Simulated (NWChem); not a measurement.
# NClO (nitrosyl chloride) at 6 levels

Wanted: a comparison of 6 runs (PBE/6-31G, B3LYP/6-31G*, PBE0/cc-pVTZ, SVWN5/cc-pVTZ, MP2/def2-SVP, MP2/cc-pVTZ) of NClO (nitrosyl chloride). 

Program for the calculation: NWChem 7.3.0.

1 further run of the same task is left out (set aside as unsound or not needed). Runs told in other sessions of the task aren't counted.

## Step 1: The system as given

The species is NClO (3 atoms), meant as a singlet with charge 0. SMILES: `O=NCl`. Geometry: relaxed at PBE0-D4/def2-TZVP.

Bond lengths: O1–N2 1.127 Å, N2–Cl3 1.944 Å. Angles: O1–N2–Cl3 113.9°.

## Step 2: Energy and gradient at PBE/6-31G (run 1)

File clno.nw:

```
start clno
title "ClNO PBE"
memory stack 880 mb heap 220 mb global 1100 mb

geometry noautosym nocenter noautoz
 O      1.000080    -0.338330     0.513880
 N      0.052050    -0.599550    -0.035840
 Cl    -1.052130     0.937900    -0.478040
end

basis spherical bse
 * library 6-31G
end

dft
 xc xpbe96 cpbe96
 grid xfine
 convergence energy 1e-08
 iterations 100
 mulliken
 print low
end

task dft gradient
```

Started as:

```sh
$ nwchem clno.nw > clno.out
```

The log of the run:

```text
[...]
 d= 0,ls=0.0,diis     1   -589.5146297022 -6.76D+02  1.16D-01  1.28D+00     0.4
[...]
 d= 0,ls=0.5,diis    39   -589.6942063420 -7.27D-09  2.55D-06  4.81D-08     9.8
         Total DFT energy =     -589.694206346890
      One electron energy =     -983.148380072359
           Coulomb energy =      350.500898206400
    Exchange-Corr. energy =      -43.296193190574
 Nuclear repulsion energy =       86.249468709643
[...]
      Total Density - Mulliken Population Analysis
     ---------------------------------------------
    Atom       Charge   Shell Charges
 -----------   ------   -------------------------------------------------------
    1 O    8     8.04   2.00  0.97  2.85  1.00  1.22
    2 N    7     6.91   2.00  0.95  2.16  1.00  0.79
    3 Cl  17    17.04   2.00  2.00  5.97  1.44  3.53  0.53  1.57
[...]
                         DFT ENERGY GRADIENTS
    atom               coordinates                        gradient
                 x          y          z           x          y          z
   1 O       1.889877  -0.639351   0.971092   -0.106567  -0.023520  -0.061165
   2 N       0.098360  -1.132985  -0.067728    0.082462   0.052070   0.050972
   3 Cl     -1.988237   1.772374  -0.903365    0.024105  -0.028549   0.010193
 Task  times  cpu:       10.8s     wall:       10.8s
 Total times  cpu:       10.8s     wall:       10.8s
```

It took 11 s on 1 thread of Intel Xeon 6975P-C (Granite Rapids), shared host; peak memory 0.12 GiB.

## Step 3: Energy and gradient at B3LYP/6-31G(d) (Cartesian functions) (run 2)

File clno.nw:

```
start clno
title "nitrosyl chloride"
memory total 2200 mb

geometry noautosym nocenter noautoz
  O     1.000080   -0.338330    0.513880
  N     0.052050   -0.599550   -0.035840
  Cl   -1.052130    0.937900   -0.478040
end

basis
  O library 6-31G*
  N library 6-31G*
  Cl library 6-31G*
end

dft
  xc b3lyp
  grid xfine
  convergence energy 1e-08
  iterations 100
  mulliken
end

task dft gradient
```

Started as:

```sh
$ nwchem clno.nw > clno.out
```

The log of the run:

```text
[...]
          Wavefunction type:  closed shell.
          No. of atoms     :     3
          No. of electrons :    32
[...]
          Charge           :     0
          Spin multiplicity:     1
[...]
          AO basis - number of functions:    49
[...]
              XC Information
              --------------
                         B3LYP Method XC Potential
                     Hartree-Fock (Exact) Exchange  0.200
                        Slater Exchange Functional  0.800 local
                    Becke 1988 Exchange Functional  0.720 non-local
              Lee-Yang-Parr Correlation Functional  0.810
                  VWN I RPA Correlation Functional  0.190 local
[...]
 d= 0,ls=0.0,diis     1   -589.9310258012 -6.76D+02  6.25D-02  1.32D+00     0.9
[...]
 d= 0,ls=0.0,diis    12   -590.0838627051 -5.78D-09  8.52D-07  1.84D-09     7.9
         Total DFT energy =     -590.083862705096
      One electron energy =     -983.513834439383
           Coulomb energy =      350.759697505467
    Exchange-Corr. energy =      -43.579194480824
 Nuclear repulsion energy =       86.249468709643
[...]
      Total Density - Mulliken Population Analysis
     ---------------------------------------------
    Atom       Charge   Shell Charges
 -----------   ------   -------------------------------------------------------
    1 O    8     8.04   1.99  0.95  2.83  0.95  1.28  0.03
    2 N    7     6.86   1.99  0.94  2.11  0.94  0.83  0.05
    3 Cl  17    17.11   2.00  1.99  5.97  1.49  3.54  0.54  1.61 -0.03
[...]
  wavefunction    = closed shell
                         DFT ENERGY GRADIENTS
    atom               coordinates                        gradient
                 x          y          z           x          y          z
   1 O       1.889877  -0.639351   0.971092   -0.038503  -0.009434  -0.022200
   2 N       0.098360  -1.132985  -0.067728    0.030783   0.019174   0.019000
   3 Cl     -1.988237   1.772374  -0.903365    0.007719  -0.009740   0.003200
[...]
```

Run time: 11 s. Hardware: 1 thread of Intel Xeon 6975P-C (Granite Rapids), shared host; peak memory 0.12 GiB.

Runs 3 to 4 aren't shown in full; the table further down has their settings and results.

## Step 4: Energy and forces at MP2/def2-SVP (run 5)

File run.py:

```python
from ase import Atoms
from ase.calculators.nwchem import NWChem

mol = Atoms('ONCl', positions=[
    [1.000080, -0.338330, 0.513880],
    [0.052050, -0.599550, -0.035840],
    [-1.052130, 0.937900, -0.478040],
])

calc = NWChem(
    label='work',
    theory='mp2',
    memory='2200 mb',
    basis='def2-SVP',
    basispar='spherical bse',
    scf={'nopen': '0', 'rhf': None, 'thresh': '1e-08', 'maxiter': '80'},
    mp2={'freeze': 'core 7', 'tight': None},
)
mol.calc = calc

forces = mol.get_forces()
print(f"energy = {mol.get_potential_energy():.6f} eV")
print("forces (eV/A):")
for s, f in zip(mol.symbols, forces):
    print(f"{s:2s} {f[0]:10.5f} {f[1]:10.5f} {f[2]:10.5f}")
```

Started as:

```sh
$ export ASE_NWCHEM_COMMAND="nwchem PREFIX.nwi > PREFIX.nwo"
$ python run.py
```

The log of the run:

```text
energy = -16025.724712 eV
forces (eV/A):
O     2.00464    0.45107    1.15149
N    -1.50785   -1.05585   -0.94323
Cl   -0.49679    0.60477   -0.20831
```

The calculator wrote work.nwi:

```
title "work"

permanent_dir work

scratch_dir work

start work

geometry units angstrom nocenter noautosym noautoz
  O  1.0000800000000001e+00 -3.3833000000000002e-01 5.1388000000000000e-01
  N  5.2049999999999999e-02 -5.9955000000000003e-01 -3.5839999999999997e-02
  Cl -1.0521300000000000e+00 9.3789999999999996e-01 -4.7804000000000002e-01
end

memory 2200 mb

basis spherical bse noprint
   * library def2-SVP
end

scf
  nopen 0
  rhf
  thresh 1e-08
  maxiter 80
end
mp2
  freeze core 7
  tight
end

task mp2 gradient
```

work.nwo:

```text
Northwest Computational Chemistry Package (NWChem) 7.3.0
             --------------------------------------------------------

           Job information
           ---------------

    nwchem branch   = 7.3.0
    use scalapack   = T
    input           = work.nwi
    prefix          = work.
    data base       = work/work.db
    status          = startup
    nproc           =        1

           Memory information
           ------------------

    heap     =     72089596 doubles =      550.0 Mbytes
    stack    =     72089601 doubles =      550.0 Mbytes
    global   =    144179200 doubles =     1100.0 Mbytes (distinct from heap & stack)
    total    =    288358397 doubles =     2200.0 Mbytes
    verify   = yes
    hardfail = no

[... 35 lines left out ...]
            Nuclear Dipole moment (a.u.)
[... 59 lines left out ...]
 1-e energy   =    -983.467568
[... 7 lines left out ...]
         Quadratically convergent ROHF
[... 3 lines left out ...]
 Final Fock-matrix accuracy:          1.000E-10
[... 14 lines left out ...]
         Total SCF energy =   -588.441984451252
[... 1 line left out ...]
      Two-electron energy =    308.011950921421
[... 4 lines left out ...]
             Final eigenvalues
[... 296 lines left out ...]
 CPHF converged to   9.9D-07 in   12 iters
[... 11 lines left out ...]
 MP2 RHF      natural orbital occupation numbers
[... 49 lines left out ...]
  MP2 natural orbitals output to work/work.mp2nos

                         mp2 ENERGY GRADIENTS

    atom               coordinates                        gradient
                 x          y          z           x          y          z
   1 O       1.889877  -0.639351   0.971092   -0.038984  -0.008772  -0.022393
   2 N       0.098360  -1.132985  -0.067728    0.029323   0.020533   0.018343
   3 Cl     -1.988237   1.772374  -0.903365    0.009661  -0.011761   0.004051

                 ----------------------------------------
                 |  Time  |  1-e(secs)   |  2-e(secs)   |
                 ----------------------------------------
                 |  CPU   |       0.00   |       0.69   |
                 ----------------------------------------
                 |  WALL  |       0.00   |       0.69   |
                 ----------------------------------------
 -----------------------
 Task  times  cpu:        4.4s     wall:        4.4s
 Total times  cpu:        4.5s     wall:        4.5s
```

Wall time 5.7 s (1 thread of Intel Xeon 6975P-C (Granite Rapids), shared host); peak memory 0.12 GiB.

## Step 5: Energy and forces at MP2/cc-pVTZ (run 6)

File mymol.xyz:

```xyz
3

O      1.000080    -0.338330     0.513880
N      0.052050    -0.599550    -0.035840
Cl    -1.052130     0.937900    -0.478040
```

File run.py:

```python
from ase.io import read
from ase.calculators.nwchem import NWChem

mol = read('mymol.xyz')

calc = NWChem(
    label='mymol',
    theory='mp2',
    memory='2200 mb',
    basis='cc-pVTZ',
    basispar='spherical bse',
    scf={'nopen': '0', 'rhf': None, 'thresh': '1e-08', 'maxiter': '80', 'print': 'low'},
    mp2={'freeze': 'core 7', 'tight': None},
)
mol.calc = calc

forces = mol.get_forces()
e = mol.get_potential_energy()
print(f"E = {e:.6f} eV")
print("forces (eV/A):")
for s, f in zip(mol.symbols, forces):
    print(f"{s:2s} {f[0]:10.5f} {f[1]:10.5f} {f[2]:10.5f}")
```

Started as:

```sh
$ export ASE_NWCHEM_COMMAND="nwchem PREFIX.nwi > PREFIX.nwo"
$ python run.py
```

The log of the run:

```text
E = -16038.411709 eV
forces (eV/A):
O     1.41349    0.34900    0.81530
N    -0.97697   -0.92210   -0.63671
Cl   -0.43652    0.57310   -0.17854
```

The calculator wrote mymol.nwi:

```
title "mymol"

permanent_dir mymol

scratch_dir mymol

start mymol

geometry units angstrom nocenter noautosym noautoz
  O  1.0000800000000001e+00 -3.3833000000000002e-01 5.1388000000000000e-01
  N  5.2049999999999999e-02 -5.9955000000000003e-01 -3.5839999999999997e-02
  Cl -1.0521300000000000e+00 9.3789999999999996e-01 -4.7804000000000002e-01
end

memory 2200 mb

basis spherical bse noprint
   * library cc-pVTZ
end

scf
  nopen 0
  rhf
  thresh 1e-08
  maxiter 80
  print low
end
mp2
  freeze core 7
  tight
end

task mp2 gradient
```

mymol.nwo:

```text
Northwest Computational Chemistry Package (NWChem) 7.3.0
             --------------------------------------------------------

           Job information
           ---------------

    nwchem branch   = 7.3.0
    use scalapack   = T
    input           = mymol.nwi
    prefix          = mymol.
    data base       = mymol/mymol.db
    status          = startup
    nproc           =        1

           Memory information
           ------------------

    heap     =     72089598 doubles =      550.0 Mbytes
    stack    =     72089595 doubles =      550.0 Mbytes
    global   =    144179200 doubles =     1100.0 Mbytes (distinct from heap & stack)
    total    =    288358393 doubles =     2200.0 Mbytes
    verify   = yes
    hardfail = no

[... 35 lines left out ...]
            Nuclear Dipole moment (a.u.)
[... 47 lines left out ...]
         Total SCF energy =   -588.769453045791
[... 1 line left out ...]
      Two-electron energy =    308.153056686038
[... 82 lines left out ...]
 CPHF converged to   5.7D-07 in   13 iters
[... 11 lines left out ...]
 MP2 RHF      natural orbital occupation numbers
[... 97 lines left out ...]
  MP2 natural orbitals output to mymol/mymol.mp2nos

                         mp2 ENERGY GRADIENTS

    atom               coordinates                        gradient
                 x          y          z           x          y          z
   1 O       1.889877  -0.639351   0.971092   -0.027488  -0.006787  -0.015855
   2 N       0.098360  -1.132985  -0.067728    0.018999   0.017932   0.012382
   3 Cl     -1.988237   1.772374  -0.903365    0.008489  -0.011145   0.003472

                 ----------------------------------------
                 |  Time  |  1-e(secs)   |  2-e(secs)   |
                 ----------------------------------------
                 |  CPU   |       0.01   |      14.69   |
                 ----------------------------------------
                 |  WALL  |       0.01   |      14.69   |
                 ----------------------------------------
 -----------------------
 Task  times  cpu:       84.3s     wall:       84.3s
 Total times  cpu:       84.3s     wall:       84.3s
```

Wall time 86 s (1 thread of Intel Xeon 6975P-C (Granite Rapids), shared host); peak memory 0.27 GiB.

## Step 6: All runs side by side

```
run                               level  Cartesian functions  integration grid  energy (Eh)  largest force (eV/Å)  wall time
  1                           PBE/6-31G                   no             xfine  -589.694206                 6.433       11 s
  2  B3LYP/6-31G* (Cartesian functions)                  yes             xfine  -590.083863                 2.336       11 s
  3                        PBE0/cc-pVTZ                   no              fine  -589.868908                 0.114       34 s
  4                       SVWN5/cc-pVTZ                   no              fine  -587.734833                 1.130       65 s
  5                        MP2/def2-SVP                   no                 –  -588.934525                 2.355      5.7 s
  6                         MP2/cc-pVTZ                   no                 –  -589.400764                 1.669       86 s
```

## Step 7: What came out

```
                                                      quantity          value
                                           run 6: total energy  -589.40076 Eh
run 6: dipole moment (of the density that the program reports)         2.28 D
            run 6: correlation energy (7 core orbitals frozen)     -631.3 mEh
                               run 6: largest force on an atom     1.669 eV/Å
```

Over runs 2, 3, 4 the dipole moment (its size) runs from 1.58 D (SVWN5/cc-pVTZ) to 1.86 D (B3LYP/6-31G*). The two ends differ in method and basis. Over runs 2, 3, 4 the HOMO–LUMO gap runs from 2.43 eV (SVWN5/cc-pVTZ) to 4.98 eV (PBE0/cc-pVTZ). Totals of different functionals can't be ranked against each other. All runs together took 3.6 min, the longest 86 s.
